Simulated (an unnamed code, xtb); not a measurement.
Breaking the Si1–Si2 bond in Si2H6 (SMILES [SiH3][SiH3]) (multiplicity 1 held, fragments rigid). Energies count from the point at 2.344 Å.
Geometry at that point (charge 0, multiplicity 1):
```xyz
8

Si    -1.16819     0.09529    -0.01499
Si     1.16819    -0.09529     0.01499
H     -1.74824    -0.84295    -1.00658
H     -1.56708     1.47655    -0.37970
H     -1.72749    -0.22224     1.32155
H      1.56708    -1.47655     0.37970
H      1.74824     0.84295     1.00658
H      1.72749     0.22224    -1.32155
```

| level | energy at R = 7.502 Å (eV) | cost |
|---|---|---|
| GFN2-xTB | 3.277 | - |
| R-HF/cc-pV(D+d)Z | 6.690 | - |
| U-HF/cc-pV(D+d)Z | 2.494 | - |
| R-MP2/cc-pV(D+d)Z | 3.163 | - |
| U-MP2/cc-pV(D+d)Z | 3.184 | - |
| R-SCS-MP2/cc-pV(D+d)Z | 2.561 | - |
| U-SCS-MP2/cc-pV(D+d)Z | 3.198 | - |
| R-CCSD/cc-pV(D+d)Z | 3.844 | - |
| U-CCSD/cc-pV(D+d)Z | 3.145 | - |
| U-CCSD(T)/cc-pV(D+d)Z | 3.189 | - |
| CASSCF(2,2)/cc-pV(D+d)Z | 2.802 | - |
| SC-NEVPT2 on CASSCF(2,2)/cc-pV(D+d)Z | 3.119 | ×1 |
| FIC-NEVPT4(SD) on CASSCF(2,2)/cc-pV(D+d)Z | 3.153 | ×1 |
| FIC-MRCISD+Q on CASSCF(2,2)/cc-pV(D+d)Z | 3.177 | ×1 |

The rows run from 2.494 (U-HF/cc-pV(D+d)Z) to 6.690 eV (R-HF/cc-pV(D+d)Z). In cc-pV(D+d)Z the value moves U-HF 2.494, U-MP2 3.184, U-CCSD 3.145, U-CCSD(T) 3.189, a shift of 0.695 from U-HF to U-CCSD(T). R-CCSD ends too high (3.844 eV, against 3.177 eV for FIC-MRCISD+Q): this is a failure of coupled cluster on a closed-shell reference once the bond is broken, not the bond's true energy. R-HF, R-MP2 and R-SCS-MP2 rest on the same determinant and fail there too, so the closeness of R-MP2 to the multireference values is accidental.

R- and RO- levels are restricted; in cc, def2 and unpolarised 6-31G sets they are followed outwards from rest. Unrestricted levels (U-) break spin symmetry where that is lower. Active spaces are followed from a long bond inwards. Curves can end on different states.

Frozen-core correlation.

Doubts at one or more of the structures used: a restricted determinant that unrestricted orbitals would lower (R-HF/cc-pV(D+d)Z, R-MP2/cc-pV(D+d)Z, R-SCS-MP2/cc-pV(D+d)Z, R-CCSD/cc-pV(D+d)Z); a spin-contaminated determinant (U-HF/cc-pV(D+d)Z, U-MP2/cc-pV(D+d)Z, U-SCS-MP2/cc-pV(D+d)Z, U-CCSD/cc-pV(D+d)Z, U-CCSD(T)/cc-pV(D+d)Z); other coupled-cluster roots lie near (R-CCSD/cc-pV(D+d)Z).

Codes used: the unnamed code with Gaussian orbitals; xtb for the GFN methods. Values without a source in brackets are computed. The GFN methods have no spin term and hold the electronic entropy of 300 K.

Costs are rough ratios of core time to FIC-NEVPT4(SD) on CASSCF(2,2)/cc-pV(D+d)Z (about 4 s over the structures, on one shared machine); a dash marks a level with no comparable run of its own.
